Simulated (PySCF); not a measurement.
Input file for PySCF: R-B3LYP/6-31G* on CS, a point of a bond scan (R = 2.068 Å).

```python
from pyscf import gto, scf, dft, mp
from pyscf.data.elements import chemcore

mol = gto.M(
    atom='''
    C    -0.00000000   -0.00000000   -1.11416208
    S     0.00000000    0.00000000    0.95400128
    ''',
    basis='6-31g*',
    cart=True,
    charge=0, spin=0, verbose=3, max_memory=1800)
mf = dft.RKS(mol, xc='b3lyp')
mf.conv_tol = 1e-8
mf.max_cycle = 100
mf.kernel()
if not mf.converged:
    mf = mf.newton().run(mf.mo_coeff, mf.mo_occ)
```

Task: Give the final energy of this run.

Result: -436.0938 hartree.
